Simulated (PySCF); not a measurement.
# One shape, several levels: doublet [CHClF2]+

We compute a comparison of 6 runs (UHF/3-21G, U-wB97X/6-311+G**, UB3LYP/6-311+G**, UM06-2X/6-311+G**, UM06-L/6-311+G**, UPBE0/6-311+G**) of doublet [CHClF2]+. Input form: a Python script.

The calculation is run with PySCF 2.14.0.

3 further runs of the same task are left out: 3 set aside as unsound or not needed. Runs told in other sessions of the task aren't counted.

### 1 Starting point

[CHClF2]+ has 5 atoms, charge +1, and is taken as a doublet. SMILES of the parent species: `FC(F)Cl`. Geometry: relaxed at PBE0-D4/def2-TZVP. That shape belongs to the parent species and isn't relaxed for this state.

Bond lengths: F1–C2 1.334 Å, C2–F3 1.334 Å, C2–Cl4 1.763 Å, C2–H5 1.090 Å. Angles: F1–C2–F3 108.3°, F1–C2–Cl4 109.7°, F3–C2–Cl4 109.7°, F1–C2–H5 110.0°, F3–C2–H5 110.0°, Cl4–C2–H5 109.0°.

### 2 The energy at UHF/3-21G (run 1)

Contents of run.py:

```python
from pyscf import gto, scf

mol = gto.Mole()
mol.atom = '''
F      0.073510    -1.073553     2.309812
C      0.206736     0.044598     0.053479
F      1.595307    -1.409547    -1.468128
Cl    -2.855376     0.394764    -1.210937
H      1.074498     1.904466     0.237728
'''
mol.charge = 1
mol.verbose = 3
mol.max_memory = 1860
mol.unit = 'bohr'
mol.basis = '3-21g'
mol.spin = 1
mol.build()

mf = scf.UHF(mol)
mf.conv_tol = 1e-10
mf.kernel()
if not mf.converged:
    mf = mf.newton().run(mf.mo_coeff, mf.mo_occ)

etot = mf.e_tot
print('Final energy', etot)
```

Command:

```console
$ OMP_NUM_THREADS=1 python run.py
```

What it wrote:

```text
converged SCF energy = -692.872220583726  <S^2> = 0.75341564  2S+1 = 2.0034127
Final energy -692.8722205837257
```

Wall time 0.78 s (1 thread of Arm Neoverse V1, shared host); peak memory 0.097 GiB.

### 3 The energy at U-wB97X/6-311+G(d,p) (run 2)

Contents of calc.py:

```python
from pyscf import gto, dft

mol = gto.Mole()
mol.atom = [
    ('F', (0.038900, -0.568100, 1.222300)),
    ('C', (0.109400, 0.023600, 0.028300)),
    ('F', (0.844200, -0.745900, -0.776900)),
    ('Cl', (-1.511000, 0.208900, -0.640800)),
    ('H', (0.568600, 1.007800, 0.125800)),
]
mol.verbose = 3
mol.max_memory = 1860
mol.charge = 1
mol.spin = 1
mol.basis = '6-311+g**'
mol.build()

myscf = dft.UKS(mol, xc='wb97x')
myscf.conv_tol = 1e-10
myscf.grids.level = 5
myscf.kernel()
if not myscf.converged:
    myscf = myscf.newton().run(myscf.mo_coeff, myscf.mo_occ)

energy = myscf.e_tot
print('E = %.10f Eh' % energy)
```

Command:

```console
$ OMP_NUM_THREADS=1 python calc.py
```

What it wrote:

```text
converged SCF energy = -698.154416966784  <S^2> = 0.75338188  2S+1 = 2.003379
E = -698.1544169668 Eh
```

It took 62 s on 1 thread of Arm Neoverse V1, shared host; peak memory 0.53 GiB.

### 4 A single-point energy at UB3LYP/6-311+G(d,p) (run 3)

Contents of calc.py:

```python
from pyscf import gto, dft

mol = gto.M(
    atom='''
F      0.073510    -1.073553     2.309812
C      0.206736     0.044598     0.053479
F      1.595307    -1.409547    -1.468128
Cl    -2.855376     0.394764    -1.210937
H      1.074498     1.904466     0.237728
''',
    charge=1,
    spin=1,
    basis='6-311+g**',
    verbose=3,
    max_memory=1860,
    unit='bohr',
)

mf = dft.UKS(mol)
mf.xc = 'b3lyp'
mf.conv_tol = 1e-10
mf.grids.level = 5
mf.kernel()
if not mf.converged:
    mf = mf.newton().run(mf.mo_coeff, mf.mo_occ)

e_tot = mf.e_tot
print('Final energy', e_tot)
```

Command:

```console
$ OMP_NUM_THREADS=1 python calc.py
```

What it wrote:

```text
WARN: HOMO -0.353711717352029 >= LUMO -0.353711717352027

converged SCF energy = -698.227725381033  <S^2> = 0.75279534  2S+1 = 2.0027934
Final energy -698.2277253810331
```

Wall time 44 s (1 thread of Arm Neoverse V1, shared host); peak memory 0.54 GiB.

Runs 4 to 5 aren't shown in full; the table further down has their settings and results.

### 5 The energy at UPBE0/6-311+G(d,p) (run 6)

Contents of run.py:

```python
from pyscf import gto, dft

system = gto.M(
    atom='''
F    0.038900  -0.568100   1.222300
C    0.109400   0.023600   0.028300
F    0.844200  -0.745900  -0.776900
Cl  -1.511000   0.208900  -0.640800
H    0.568600   1.007800   0.125800
''',
    basis='6-311+g**',
    spin=1,
    charge=1,
    max_memory=1860,
    verbose=3,
)

mf = dft.UKS(system)
mf.xc = 'pbe0'
mf.grids.level = 5
mf.conv_tol = 1e-10
mf.kernel()
if not mf.converged:
    mf = mf.newton().run(mf.mo_coeff, mf.mo_occ)

e_final = mf.e_tot
print('Final energy', e_final)
```

Command:

```console
$ OMP_NUM_THREADS=1 python run.py
```

What it wrote:

```text
WARN: HOMO -0.359960216021296 >= LUMO -0.359960216021288

converged SCF energy = -697.828370925541  <S^2> = 0.75331962  2S+1 = 2.0033169
Final energy -697.8283709255409
```

Run time: 41 s. Hardware: 1 thread of Arm Neoverse V1, shared host; peak memory 0.54 GiB.

### 6 The series

```csv
run,level,integration grid,energy (Eh),HOMO energy (eV),LUMO energy (eV),⟨S²⟩,wall time
1,UHF/3-21G,–,-692.872221,-22.21,-10.61,0.753,0.78 s
2,U-wB97X/6-311+G**,5,-698.154417,-20.38,-12.99,0.753,62 s
3,UB3LYP/6-311+G**,5,-698.227725,-17.76,-15.59,0.753,44 s
4,UM06-2X/6-311+G**,5,-698.110034,-19.69,-14.12,0.753,1.7 min
5,UM06-L/6-311+G**,5,-698.174263,-16.39,-16.05,0.753,2 min
6,UPBE0/6-311+G**,5,-697.828371,-17.99,-15.25,0.753,41 s
```

### 7 Outcome

```
                                 quantity          value
                      run 6: total energy  -697.82837 Eh
run 6: HOMO energy (highest over α and β)      -17.99 eV
 run 6: LUMO energy (lowest over α and β)      -15.25 eV
                              run 6: ⟨S²⟩          0.753
```

What this shows: Totals of different functionals can't be ranked against each other. All runs together took 6.2 min, the longest 2 min.
